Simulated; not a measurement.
Cost and result for the atomization energy of C$_{4}$H$_{7}$N (`CC1=C(N)C1`) (12 atoms, 12 bonds).

Z-matrix (Å, degrees):
```
C
C 1 1.469
H 1 1.092 2 111.3
H 1 1.095 2 111.1 3 -120.4
H 1 1.095 2 111.3 3 120.6
C 2 1.294 1 153.3 3 4.9
C 2 1.509 1 143.4 3 177.8
N 6 1.360 2 152.9 1 3.8
H 7 1.096 2 120.2 1 78.1
H 7 1.096 2 120.0 1 -70.8
H 8 1.008 6 116.2 2 -24.9
H 8 1.007 6 115.3 2 -161.2
```

Total charge 0; spin multiplicity 1. The geometry is a stationary point of PBE0-D4/def2-TZVP. It is one conformer, not always the lowest. Program: an electronic-structure code. All runs use 4 threads of an Arm Neoverse V1 on a shared host. Times are those of one run each, without the atoms' runs, and a repeat can differ threefold. Electronic energies, without spin–orbit coupling; frozen cores. CCSD(T)/CBS adds CCSD(T) − MP2 in def2-TZVPP to the MP2 limit, and its time is that of the two runs behind it. T1 = 0.010. B3LYP takes the VWN-RPA correlation (the form of Gaussian; ORCA's B3LYP/G). HSE06 is the plane-wave form, built on full-range PBE exchange.

CCSD(T)/CBS is a level of theory with its own doubt, some kJ/mol a heavy atom from the limit and from the frozen cores, so smaller differences don't rank the functionals.

```json
{"level": "LDA (SPW92)/def2-TZVPP", "functions": "253", "wall time": "1.2 s", "atomization (kJ/mol)": "5609.3", "difference from CCSD(T)/CBS": "787.8", "per bond": "65.6"}
{"level": "revPBE-D4/def2-TZVPP", "functions": "253", "wall time": "2.1 s", "atomization (kJ/mol)": "4877.4", "difference from CCSD(T)/CBS": "55.9", "per bond": "4.7"}
{"level": "BLYP-D4/def2-TZVPP", "functions": "253", "wall time": "2.1 s", "atomization (kJ/mol)": "4857.1", "difference from CCSD(T)/CBS": "35.6", "per bond": "3.0"}
{"level": "PBE-D4/def2-TZVPP (with forces)", "functions": "253", "wall time": "2.6 s", "atomization (kJ/mol)": "5006.9", "difference from CCSD(T)/CBS": "185.4", "per bond": "15.4"}
{"level": "HSE06-D4/def2-TZVPP", "functions": "253", "wall time": "2.7 s", "atomization (kJ/mol)": "4909.1", "difference from CCSD(T)/CBS": "87.6", "per bond": "7.3"}
{"level": "B3LYP-D4/def2-TZVPP (with forces)", "functions": "253", "wall time": "4.1 s", "atomization (kJ/mol)": "4855.7", "difference from CCSD(T)/CBS": "34.2", "per bond": "2.8"}
{"level": "r2SCAN-D4/def2-TZVPP (with forces)", "functions": "253", "wall time": "4.6 s", "atomization (kJ/mol)": "4853.8", "difference from CCSD(T)/CBS": "32.3", "per bond": "2.7"}
{"level": "B2PLYP/def2-TZVPP", "functions": "253", "wall time": "5 s", "atomization (kJ/mol)": "4800.0", "difference from CCSD(T)/CBS": "-21.5", "per bond": "-1.8"}
{"level": "PBE-QIDH/def2-TZVPP", "functions": "253", "wall time": "5.5 s", "atomization (kJ/mol)": "4836.9", "difference from CCSD(T)/CBS": "15.4", "per bond": "1.3"}
{"level": "CCSD(T)/def2-SVP", "functions": "105", "wall time": "5.5 s", "atomization (kJ/mol)": "4615.0", "difference from CCSD(T)/CBS": "-206.5", "per bond": "-17.2"}
{"level": "MP2/def2-QZVPP", "functions": "495", "wall time": "24 s", "atomization (kJ/mol)": "4863.0", "difference from CCSD(T)/CBS": "41.5", "per bond": "3.5"}
{"level": "CCSD(T)/def2-TZVPP", "functions": "253", "wall time": "2.6 min", "atomization (kJ/mol)": "4697.1", "difference from CCSD(T)/CBS": "-124.4", "per bond": "-10.4"}
{"level": "CCSD(T)/CBS(def2)", "functions": "–", "wall time": "3 min", "atomization (kJ/mol)": "4821.5", "difference from CCSD(T)/CBS": "0.0", "per bond": "0.0"}
```

From r2SCAN to r2SCAN0 (25 % exact exchange), in def2-TZVPP and without D4, the atomization energy moves by −71.2 kJ/mol: exact exchange takes away binding that semilocal exchange gives to molecules. Leaving LDA and LC-ωPBE aside and taking each functional with its dispersion term where it has one, the values, not all of them listed here, spread over 313.6 kJ/mol, from BHLYP-D4 to PBE-D4. LDA lies +622.1 kJ/mol from PBE without D4, its usual overbinding. At CCSD(T), def2-SVP lies −206.5 kJ/mol from the extrapolated value and def2-TZVPP −124.4 kJ/mol: correlation converges slowly with the basis, and small sets miss more of it in the bonded molecule than in its fragments.
